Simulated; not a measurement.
in.yaml

```yaml
crystal:
  periodic: [false, false, false]
  atoms:
    - {symbol: Si, position_ang: [0.000000, 0.000000, 0.000000]}
    - {symbol: Li, position_ang: [0.000000, 0.000000, 6.710000]}
basis:
  gaussian: {orbitals: aug-cc-pVDZ}
magnetization: {spin_polarized: true, initial_magnetization: 1}
correlation: {method: ccsdt_q, electrons: outside_noble_gas}
scf: {omitted_lower_state_checks: [cluster_reference]}
```

```sh
$ dft run in.yaml --threads 1 --pin off --events-out ev --progress --plain --max-ram 2393MiB
```

Log:

```
these checks for a lower state are left out or cut short: cluster_reference
831 factors; integrals over basis functions are off by at most 1.8e-7 eV
mean field evaluation 1: about -8060.4437 eV, gradient 4.7e0 eV
mean field evaluation 2: about -8060.4444 eV, gradient 4.7e0 eV
mean field evaluation 4: about -8062.2265 eV, gradient 1.1e0 eV
mean field evaluation 8: about -8062.2819 eV, gradient 7.5e-3 eV
mean field evaluation 16: about -8061.1343 eV, gradient 6.2e0 eV
mean field evaluation 32: about -8061.9515 eV, gradient 1.1e-1 eV
mean field evaluation 64: about -8062.2819 eV, gradient 8.1e-5 eV
mean field evaluation 96: about -8061.6873 eV, gradient 1.6e0 eV
mean field evaluation 128: about -8062.2818 eV, gradient 1.3e-3 eV
mean field evaluation 160: about -8062.2575 eV, gradient 1.3e0 eV
...
cycle  19  -1.85125266 eV  change   -5.0e-7 eV  update   2.7e-5
cycle  20  -1.85125283 eV  change   -1.7e-7 eV  update   1.5e-5
cycle  21  -1.85125285 eV  change   -2.7e-8 eV  update   2.3e-5
cycle  22  -1.85125279 eV  change    6.4e-8 eV  update   1.2e-5
cycle  23  -1.85125276 eV  change    2.9e-8 eV  update   4.9e-6
cycle  24  -1.85125274 eV  change    2.0e-8 eV  update   5.8e-6
cycle  25  -1.85125274 eV  change    1.8e-9 eV  update   3.2e-6
cycle  26  -1.85125274 eV  change   -5.6e-9 eV  update   2.6e-6
cycle  27  -1.85125274 eV  change   -1.2e-9 eV  update   1.1e-6
cycle  28  -1.85125274 eV  change  -9.2e-11 eV  update   2.7e-7
perturbative correction -0.00121853 eV, -0.0000447800 hartree
Total energy: -8064.13442934 eV, -296.3514742118 hartree
Checks for a lower state left out: cluster_reference
```

Ran on 1 thread of Arm Neoverse V1, shared host: 41 s wall, 0.24 GiB peak host memory.
